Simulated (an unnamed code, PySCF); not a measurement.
Molecule: CH2N, charge 0, multiplicity 2. It need not be the lowest isomer of its formula. SMILES: [CH2][N]
Geometry: optimised at B3LYP-D3(BJ)/def2-TZVP (unnamed code).

Property: atomisation energy (electronic, to ground-state atoms), in kcal/mol. Valence correlation only, unless marked. Open shells are spin-unrestricted. Spin-orbit coupling is left out. Non-relativistic. The coupled-cluster limit lacks core correlation, which all-electron functionals hold. CBS marks a two-point X^-3 extrapolation of the correlation energy; Hartree-Fock from the larger set. [CCSD(T)-MP2]/basis is that difference in the basis named.

| level | program | atomisation energy (kcal/mol) | minus last row |
|---|---|---|---|
| HF/cc-pVDZ | unnamed code | 228.5 | -112.9 |
| HF/def2-TZVPD | PySCF | 234.8 | -106.6 |
| HF/cc-pVQZ | unnamed code | 235.6 | -105.8 |
| PBE-D3(BJ)/def2-TZVPD | unnamed code + dftd3 | 360.1 | 18.7 |
| B3LYP-D4/def2-TZVPD | unnamed code + dftd4 | 349.4 | 8.0 |
| PBE0/def2-QZVPP | unnamed code | 347.1 | 5.7 |
| TPSSh/def2-TZVPD | PySCF | 347.0 | 5.6 |
| wB97X/def2-TZVPD | unnamed code | 344.1 | 2.7 |
| B2GP-PLYP/def2-TZVPD | unnamed code | 338.5 | -2.9 |
| B2PLYP-D3(BJ)/def2-TZVPD | unnamed code + dftd3 | 342.7 | 1.3 |
| MP2/def2-TZVPP | unnamed code | 327.5 | -13.9 |
| SCS-MP2/def2-TZVPPD | unnamed code | 329.5 | -11.9 |
| CCSD(T)/aug-cc-pVDZ | unnamed code | 314.3 | -27.1 |
| RI-MP2/CBS(cc-pVTZ,cc-pVQZ)+[CCSD(T)-MP2]/cc-pVQZ | unnamed code | 341.5 | 0.1 |
| CCSD(T)/CBS(def2-TZVPPD,def2-QZVPPD) | unnamed code | 341.4 | 0.0 |

The UHF reference is spin-contaminated (<S^2> 0.18 over the pure value in the largest basis).
